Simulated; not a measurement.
Gas-phase electronic energies from the program, PBE0-D4/def2-TZVP geometries. CBS: MP2 limit from def2 TZ/QZ plus the TZ coupled-cluster correction, frozen cores. This one scheme is used for every species. DFT in def2-TZVPP. Each species was taken in one conformer, which may not be the lowest.

`CN=C=S` + `COCCO` → `COCCOC` + `N=C=S`  (substitution at a C–N bond)

```csv
species,ωB97X-V energy (Eh)
`CN=C=S`,-530.90310
`COCCO`,-269.58601
`COCCOC`,-308.88582
`N=C=S`,-491.59075
```

Problem. Work out ΔE.

Solution. ΔE = (-308.88582) + (-491.59075) − (-530.90310) − (-269.58601) = 0.01254 Eh = +32.9 kJ/mol. CCSD(T)/CBS gives +35.4 kJ/mol.

Largest T1 diagnostic among the species: 0.019.

The D4 term adds −3.3 kJ/mol with B3LYP and −2.0 kJ/mol with PBE0; it sums over pairs of atoms, weighted by their polarisabilities, and B3LYP, whose exchange is more repulsive, gets the larger term. From PBE to PBE0 (25 % exact exchange), in def2-TZVPP and without D4, ΔE moves by +3.6 kJ/mol.

B3LYP here is the variant with VWN-RPA as its local correlation; programs differ in this.

Wall times of runs on species here: PBE0-D4/def2-TZVP vibrational analysis (3 runs), 20 s to 2.2 min each. They ran on 2 threads of AMD EPYC 7R13, plus one NVIDIA H100 GPU for one of the runs. Shared hosts and GPUs; development build.
